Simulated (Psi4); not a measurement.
# quartet Si2NH6: levels of theory compared

Aim: a comparison of 6 runs (U-revPBE/cc-pVDZ, UBLYP/cc-pVDZ, UCAM-B3LYP/cc-pVDZ, UM06-2X/cc-pVDZ, UPBE0/cc-pVDZ, UTPSS/cc-pVDZ) of quartet Si2NH6. 

The results are computed with Psi4 1.11.

2 further runs of the same task are left out: 2 set aside as unsound or not needed. Runs told in other sessions of the task aren't counted.

### Step 1. The structure to begin with

The species is Si2NH6 (9 atoms), meant as a quartet with charge 0. As SMILES of the parent species, `[SiH2]N[SiH3]`. The shape is that of a PBE0-D4/def2-TZVP optimisation. This is one conformer, not always the lowest. That shape belongs to the parent species and isn't relaxed for this state.

Bond lengths: Si1–N2 1.730 Å, N2–Si3 1.731 Å, Si1–H4 1.491 Å, Si1–H5 1.494 Å, N2–H6 1.011 Å, Si3–H7 1.488 Å, Si3–H8 1.483 Å, Si3–H9 1.488 Å. Some angles: Si1–N2–Si3 128.1°, Si1–N2–H6 115.1°, Si3–N2–H6 116.2°, N2–Si1–H4 107.7°, N2–Si1–H5 108.7°, N2–Si3–H7 111.1°, N2–Si3–H8 107.0°, N2–Si3–H9 112.0°, H4–Si1–H5 110.7°, H7–Si3–H8 109.8°.

### Step 2. Energy and gradient at U-revPBE/cc-pVDZ (run 1)

Input file h6nsi2.dat:

```
memory 2.2 GB

molecule system {
  0 4
  Si
  N 1 r2
  Si 2 r3 1 a3
  H 1 r4 2 a4 3 d4
  H 1 r5 4 a5 2 d5
  H 2 r6 1 a6 4 d6
  H 3 r7 2 a7 6 d7
  H 3 r8 7 a8 2 d8
  H 3 r9 8 a9 7 d9

  r2 = 1.729579
  r3 = 1.730569
  a3 = 128.06397
  r4 = 1.490996
  a4 = 107.66373
  d4 = -30.47035
  r5 = 1.49446
  a5 = 110.67364
  d5 = 118.70779
  r6 = 1.011092
  a6 = 115.06975
  d6 = 159.24056
  r7 = 1.487678
  a7 = 111.05196
  d7 = -62.8155
  r8 = 1.483312
  a8 = 109.7886
  d8 = 118.0655
  r9 = 1.488286
  a9 = 109.51032
  d9 = -117.82574
  symmetry c1
}

set {
  basis cc-pVDZ
  reference uks
  puream true
  e_convergence 1e-09
  d_convergence 1e-08
  scf_type pk
  dft_radial_points 99
  dft_spherical_points 590
  maxiter 100
}

e_tot, wfn = gradient('revpbe', return_wfn=True)
oeprop(wfn, 'MULLIKEN_CHARGES', 'WIBERG_LOWDIN_INDICES', 'DIPOLE')
```

Run with:

```bash
psi4 -i h6nsi2.dat -o h6nsi2.out -n 1
```

h6nsi2.out:

```text
[...]
  Running in c1 symmetry.
[...]
  Nuclear repulsion =  147.533664529190872
[...]
  Multiplicity = 4
[...]
  Nalpha       = 22
  Nbeta        = 19
[...]
    Number of basis functions: 80
[...]
   @UKS iter   1:  -636.58270246059465    1.81643e-01   1.04412e-02 DIIS/ADIIS
[...]
   @UKS iter  16:  -636.95127955057114   -1.93268e-12   5.98418e-09 DIIS
[...]
   @S^2 Observed:                3.755660920E+00
[...]
  @UKS Final Energy:  -636.95127955057114
   => Energetics <=
    Nuclear Repulsion Energy =            147.5336645291908724
    One-Electron Energy =               -1172.5555643509087531
    Two-Electron Energy =                 438.8615713377129168
    DFT Exchange-Correlation Energy =     -50.7909510665661585
    Empirical Dispersion Energy =           0.0000000000000000
    VV10 Nonlocal Energy =                  0.0000000000000000
    Total Energy =                       -636.9512795505711438
  UHF NO Occupations:
  HONO-2 :   20  A 1.0000000
  HONO-1 :   21  A 1.0000000
[...]
  -Total Gradient:
     Atom            X                  Y                   Z
    ------   -----------------  -----------------  -----------------
       1        0.005234056041     0.000241005244     0.101183419146
       2        0.000505956352    -0.010136537305    -0.036645496207
       3       -0.009838378532     0.055067758680    -0.032382742367
       4       -0.001367189405     0.005720488419    -0.000142340699
       5       -0.004044709683    -0.005811210403    -0.002312076841
       6        0.005663721891    -0.037474051160    -0.021035782715
       7       -0.006541502346    -0.003955674490    -0.009429886285
       8       -0.000409616340     0.001759721490     0.007546345309
       9        0.010801293226    -0.005407533926    -0.006784007916
[...]
 Multipole Moments:
 ------------------------------------------------------------------------------------
     Multipole            Electronic (a.u.)      Nuclear  (a.u.)        Total (a.u.)
 ------------------------------------------------------------------------------------
 L = 1.  Multiply by 2.5417464519 to convert [e a0] to [Debye]
 Dipole X            :         -1.1523642            1.1036182           -0.0487460
 Dipole Y            :          1.2100641           -0.9848027            0.2252614
 Dipole Z            :         -0.9880543            1.4950531            0.5069987
 Magnitude           :                                                    0.5569260
[...]
```

It took 37 s on 1 thread of Intel Xeon 6975P-C (Granite Rapids), shared host; peak memory 1.5 GiB.

### Step 3. Energy and gradient at UBLYP/cc-pVDZ (run 2)

Input file calc.in:

```
memory 2200 mb

molecule {
  0 4
  Si    -1.200900     0.925300    -0.948400
  N      0.196900     0.625800     0.025200
  Si     0.611700    -0.820500     0.880200
  H     -1.616500    -0.372000    -1.554500
  H     -0.842900     1.913400    -2.010900
  H      0.764100     1.439300     0.222200
  H      1.982600    -1.276500     0.525400
  H     -0.378200    -1.853400     0.488500
  H      0.571600    -0.627700     2.355400
  symmetry c1
}

set basis cc-pVDZ
set reference uks
set puream true
set e_convergence 1e-09
set d_convergence 1e-08
set scf_type pk
set dft_radial_points 99
set dft_spherical_points 590
set maxiter 100

energy_value, wavefunction = gradient('blyp', return_wfn=True)
print_variables()
```

Run with:

```bash
psi4 calc.in calc.out -n 1
```

calc.out:

```text
[...]
  Running in c1 symmetry.
[...]
  Nuclear repulsion =  147.533691464414403
[...]
  Multiplicity = 4
[...]
  Nalpha       = 22
  Nbeta        = 19
[...]
    Number of basis functions: 80
[...]
   @UKS iter   1:  -636.61206451111127    2.40461e-01   1.13881e-02 DIIS/ADIIS
[...]
   @UKS iter  16:  -637.04663521157863   -1.81899e-12   4.21638e-09 DIIS
[...]
   @S^2 Observed:                3.754438600E+00
[...]
  @UKS Final Energy:  -637.04663521157863
   => Energetics <=
    Nuclear Repulsion Energy =            147.5336914644144031
    One-Electron Energy =               -1172.4497211664315728
    Two-Electron Energy =                 438.7564385783545049
    DFT Exchange-Correlation Energy =     -50.8870440879160668
    Empirical Dispersion Energy =           0.0000000000000000
    VV10 Nonlocal Energy =                  0.0000000000000000
    Total Energy =                       -637.0466352115786322
  UHF NO Occupations:
  HONO-2 :   20  A 1.0000000
  HONO-1 :   21  A 1.0000000
[...]
 Multipole Moments:
 ------------------------------------------------------------------------------------
     Multipole            Electronic (a.u.)      Nuclear  (a.u.)        Total (a.u.)
 ------------------------------------------------------------------------------------
 L = 1.  Multiply by 2.5417464519 to convert [e a0] to [Debye]
 Dipole X            :         -1.0165611            1.4243407            0.4077795
 Dipole Y            :          1.6261152           -1.5412695            0.0848457
 Dipole Z            :          0.1431829            0.1368717            0.2800546
 Magnitude           :                                                    0.5019099
[...]
  -Total Gradient:
     Atom            X                  Y                   Z
    ------   -----------------  -----------------  -----------------
       1        0.082093824865    -0.018763935411     0.052603072479
       2       -0.029330250368     0.000776719214    -0.018630532730
       3       -0.012150114099     0.059976829692    -0.019363120383
       4        0.000674843780     0.004437496587    -0.000561145828
       5       -0.005491994364    -0.002568994438     0.002124545800
       6       -0.027863946458    -0.034985523472    -0.009781007377
       7       -0.010432254745    -0.000474481116     0.000156026603
       8        0.004541029197    -0.001052018307     0.003244745212
       9       -0.002040379160    -0.007344665488    -0.009797160893
[...]
```

Wall time 36 s (1 thread of Intel Xeon 6975P-C (Granite Rapids), shared host); peak memory 1.5 GiB.

Run 3 isn't shown in full; the table further down has it.

### Step 4. Energy and forces at UM06-2X/cc-pVDZ (run 4)

Input file h6nsi2.py:

```python
import psi4

psi4.set_memory(2200000000)
psi4.set_num_threads(1)
psi4.set_output_file('psi4.out', False)

m = psi4.geometry("""
0 4
Si
N 1 1.729579
Si 2 1.730569 1 128.06397
H 1 1.490996 2 107.66373 3 -30.47035
H 1 1.49446 4 110.67364 2 118.70779
H 2 1.011092 1 115.06975 4 159.24056
H 3 1.487678 2 111.05196 6 -62.8155
H 3 1.483312 7 109.7886 2 118.0655
H 3 1.488286 8 109.51032 7 -117.82574
symmetry c1
""")

options = {'basis': 'cc-pVDZ', 'reference': 'uks', 'puream': True, 'e_convergence': 1e-09, 'd_convergence': 1e-08, 'scf_type': 'pk', 'dft_radial_points': 99, 'dft_spherical_points': 590, 'maxiter': 100}
psi4.set_options(options)

E = psi4.gradient('m06-2x', molecule=m)
print('gradient / Eh bohr^-1')
print(E.np.round(6))
```

Run with:

```bash
python h6nsi2.py
```

psi4.out:

```text
[...]
  Running in c1 symmetry.
[...]
  Nuclear repulsion =  147.533664529190872
[...]
  Multiplicity = 4
[...]
  Nalpha       = 22
  Nbeta        = 19
[...]
    Number of basis functions: 80
[...]
   @UKS iter   1:  -636.79400820034743   -6.97469e-02   7.34268e-03 DIIS/ADIIS
[...]
   @UKS iter  18:  -636.99636995831600   -9.32232e-12   7.05787e-09 DIIS
[...]
   @S^2 Observed:                3.757411190E+00
[...]
  @UKS Final Energy:  -636.99636995831600
   => Energetics <=
    Nuclear Repulsion Energy =            147.5336645291908724
    One-Electron Energy =               -1172.3525009055178998
    Two-Electron Energy =                 412.0051469218961415
    DFT Exchange-Correlation Energy =     -24.1826805038850523
    Empirical Dispersion Energy =           0.0000000000000000
    VV10 Nonlocal Energy =                  0.0000000000000000
    Total Energy =                       -636.9963699583159951
  UHF NO Occupations:
  HONO-2 :   20  A 1.0000000
  HONO-1 :   21  A 1.0000000
[...]
 Multipole Moments:
 ------------------------------------------------------------------------------------
     Multipole            Electronic (a.u.)      Nuclear  (a.u.)        Total (a.u.)
 ------------------------------------------------------------------------------------
 L = 1.  Multiply by 2.5417464519 to convert [e a0] to [Debye]
 Dipole X            :         -1.1524179            1.1036182           -0.0487997
 Dipole Y            :          1.1916797           -0.9848027            0.2068770
 Dipole Z            :         -1.1577590            1.4950531            0.3372941
 Magnitude           :                                                    0.3986813
[...]
  -Total Gradient:
     Atom            X                  Y                   Z
    ------   -----------------  -----------------  -----------------
       1       -0.000836019135     0.000016161000     0.107471846753
       2        0.000245360179    -0.012827437137    -0.037403444391
       3       -0.007348792266     0.062582390520    -0.045636961051
       4        0.001305649119    -0.000352796860    -0.002732186211
       5       -0.000203852687     0.000167922280    -0.004881135743
       6        0.004437846115    -0.037404887705    -0.020571233366
       7       -0.001370281441    -0.003766019126     0.000007054253
       8        0.000278484395    -0.002782209119     0.002516194758
       9        0.003476779040    -0.005591928759     0.001295240927
[...]
```

The script printed:

```text
gradient / Eh bohr^-1
[[-8.36000e-04  1.60000e-05  1.07472e-01]
 [ 2.45000e-04 -1.28270e-02 -3.74030e-02]
 [-7.34900e-03  6.25820e-02 -4.56370e-02]
 [ 1.30600e-03 -3.53000e-04 -2.73200e-03]
 [-2.04000e-04  1.68000e-04 -4.88100e-03]
 [ 4.43800e-03 -3.74050e-02 -2.05710e-02]
 [-1.37000e-03 -3.76600e-03  7.00000e-06]
 [ 2.78000e-04 -2.78200e-03  2.51600e-03]
 [ 3.47700e-03 -5.59200e-03  1.29500e-03]]
```

It took 71 s on 1 thread of Intel Xeon 6975P-C (Granite Rapids), shared host; peak memory 1.3 GiB.

Run 5 isn't shown in full; the table further down has it.

### Step 5. Energy and forces at UTPSS/cc-pVDZ (run 6)

Input file job.py:

```python
import psi4

psi4.set_memory('2200 MB')
psi4.set_num_threads(1)
psi4.set_output_file('h6nsi2.out', False)

molecule = psi4.geometry("""
0 4
Si
N 1 1.729579
Si 2 1.730569 1 128.06397
H 1 1.490996 2 107.66373 3 -30.47035
H 1 1.49446 4 110.67364 2 118.70779
H 2 1.011092 1 115.06975 4 159.24056
H 3 1.487678 2 111.05196 6 -62.8155
H 3 1.483312 7 109.7886 2 118.0655
H 3 1.488286 8 109.51032 7 -117.82574
units angstrom
symmetry c1
no_reorient
no_com
""")

psi4.set_options({
    'basis': 'cc-pVDZ',
    'reference': 'uks',
    'puream': True,
    'e_convergence': 1e-09,
    'd_convergence': 1e-08,
    'scf_type': 'pk',
    'dft_radial_points': 99,
    'dft_spherical_points': 590,
    'maxiter': 100,
})

e = psi4.gradient('tpss', molecule=molecule)
print('gradient / Eh bohr^-1')
print(e.np.round(6))
```

Run with:

```bash
python job.py
```

h6nsi2.out:

```text
[...]
  Running in c1 symmetry.
[...]
  Nuclear repulsion =  147.533664529190872
[...]
  Multiplicity = 4
[...]
  Nalpha       = 22
  Nbeta        = 19
[...]
    Number of basis functions: 80
[...]
   @UKS iter   1:  -636.79678344399849    1.38027e-01   1.03507e-02 DIIS/ADIIS
[...]
   @UKS iter  16:  -637.15663247811108   -4.54747e-13   3.74953e-09 DIIS
[...]
   @S^2 Observed:                3.756437125E+00
[...]
  @UKS Final Energy:  -637.15663247811108
   => Energetics <=
    Nuclear Repulsion Energy =            147.5336645291908724
    One-Electron Energy =               -1172.4532769831864698
    Two-Electron Energy =                 438.7829338135395574
    DFT Exchange-Correlation Energy =     -51.0199538376550947
    Empirical Dispersion Energy =           0.0000000000000000
    VV10 Nonlocal Energy =                  0.0000000000000000
    Total Energy =                       -637.1566324781110779
  UHF NO Occupations:
  HONO-2 :   20  A 1.0000000
  HONO-1 :   21  A 1.0000000
[...]
 Multipole Moments:
 ------------------------------------------------------------------------------------
     Multipole            Electronic (a.u.)      Nuclear  (a.u.)        Total (a.u.)
 ------------------------------------------------------------------------------------
 L = 1.  Multiply by 2.5417464519 to convert [e a0] to [Debye]
 Dipole X            :         -1.1505689            1.1036182           -0.0469507
 Dipole Y            :          1.2247898           -0.9848027            0.2399872
 Dipole Z            :         -1.0044336            1.4950531            0.4906195
 Magnitude           :                                                    0.5481840
[...]
  -Total Gradient:
     Atom            X                  Y                   Z
    ------   -----------------  -----------------  -----------------
       1        0.002027817560     0.000663991021     0.105430044966
       2        0.000142866275    -0.009326331302    -0.037206539573
       3       -0.009412532582     0.059226725139    -0.037141433928
       4        0.000338763395     0.002102233304    -0.002190954122
       5       -0.001953169208    -0.002218737543    -0.004429612440
       6        0.005224547044    -0.038573883428    -0.021457338983
       7       -0.002962158906    -0.003868688534    -0.004714950418
       8        0.000162240457    -0.002224337551     0.004663148508
       9        0.006435971638    -0.005775214545    -0.002956071940
[...]
```

Standard output:

```text
gradient / Eh bohr^-1
[[ 0.002028  0.000664  0.10543 ]
 [ 0.000143 -0.009326 -0.037207]
 [-0.009413  0.059227 -0.037141]
 [ 0.000339  0.002102 -0.002191]
 [-0.001953 -0.002219 -0.00443 ]
 [ 0.005225 -0.038574 -0.021457]
 [-0.002962 -0.003869 -0.004715]
 [ 0.000162 -0.002224  0.004663]
 [ 0.006436 -0.005775 -0.002956]]
```

Run time: 80 s. Hardware: 1 thread of Intel Xeon 6975P-C (Granite Rapids), shared host; peak memory 1.3 GiB.

### Step 6. Overview of the runs

| run | level | energy (Eh) | dipole moment (D) | HOMO energy (eV) | ⟨S²⟩ | wall time |
| --- | --- | --- | --- | --- | --- | --- |
| 1 | U-revPBE/cc-pVDZ | -636.951280 | 1.42 | -1.39 | 3.756 | 37 s |
| 2 | UBLYP/cc-pVDZ | -637.046635 | 1.28 | -1.13 | 3.754 | 36 s |
| 3 | UCAM-B3LYP/cc-pVDZ | -637.052150 | 0.96 | -2.70 | 3.757 | 56 s |
| 4 | UM06-2X/cc-pVDZ | -636.996370 | 1.01 | -2.63 | 3.757 | 71 s |
| 5 | UPBE0/cc-pVDZ | -636.772207 | 1.25 | -2.03 | 3.758 | 38 s |
| 6 | UTPSS/cc-pVDZ | -637.156632 | 1.39 | -1.38 | 3.756 | 80 s |

### Step 7. Outcome

| quantity | value |
| --- | --- |
| run 6: total energy | -637.15663 Eh |
| run 6: dipole moment | 1.39 D |
| run 6: HOMO energy (highest over α and β) | -1.38 eV |
| run 6: ⟨S²⟩ | 3.756 |
| run 6: largest force on an atom | 5.423 eV/Å |

What this shows: The dipole moment (its size) runs from 0.96 D (UCAM-B3LYP/cc-pVDZ) to 1.42 D (U-revPBE/cc-pVDZ). Totals of different functionals can't be ranked against each other. All runs together took 5.3 min, the longest 80 s.
